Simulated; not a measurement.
Reactions of C3H5NO, SMILES `CC(N)=C=O`.

Program: an electronic-structure code. Geometries: PBE0-D4/def2-TZVP. ΔE: electronic, gas phase. CCSD(T)/CBS is the MP2 limit (def2-TZVPP, def2-QZVPP) plus CCSD(T) − MP2 in def2-TZVPP, frozen cores. This one scheme is used for every species, atoms too. Functionals use def2-TZVPP. Open shells (•) are unrestricted, without spin–orbit coupling. Spin–orbit coupling would lower the free atoms: a little for C, O. Each species was taken in one conformer, which may not be the lowest.

```json
{"reaction": "`CC(N)=C=O` → 3 C• + 5 H• + N• + O•", "HF/CBS(def2) (eV)": "29.58", "B97M-V (eV)": "43.07", "CCSD(T)/CBS(def2) (eV)": "42.82"}
{"reaction": "`CC(N)=C=O` + H₂ → `NC=C=O` + CH₄", "HF/CBS(def2) (eV)": "-0.82", "B97M-V (eV)": "-0.67", "CCSD(T)/CBS(def2) (eV)": "-0.60"}
{"reaction": "`CC(N)=C=O` → `NC1=C(O)C1`", "HF/CBS(def2) (eV)": "1.74", "B97M-V (eV)": "1.58", "CCSD(T)/CBS(def2) (eV)": "1.53"}
{"reaction": "`CC(N)=C=O` → `CC1=C(O)N1`", "HF/CBS(def2) (eV)": "2.47", "B97M-V (eV)": "2.23", "CCSD(T)/CBS(def2) (eV)": "2.16"}
{"reaction": "`CC(N)=C=O` → `CC(=N)C=O`", "HF/CBS(def2) (eV)": "-0.51", "B97M-V (eV)": "-0.37", "CCSD(T)/CBS(def2) (eV)": "-0.46"}
{"reaction": "`CC(N)=C=O` → `C=C(O)C=N`", "HF/CBS(def2) (eV)": "-0.36", "B97M-V (eV)": "-0.36", "CCSD(T)/CBS(def2) (eV)": "-0.45"}
```

Largest T1 diagnostic: 0.015, for `NC=C=O`.

Wall-clock times of runs on species here (2 to 10 atoms): PBE0-D4/def2-TZVPP single point (8 runs), 0.05 to 4.2 s each; PBE0-D4/def2-TZVP vibrational analysis (8 runs), 0.15 s to 3.5 min each. They ran on 2 threads of various AMD EPYC, Arm Neoverse and Intel Xeon processors (where recorded). Some hosts were shared, so the times are rough. The program was a development build.
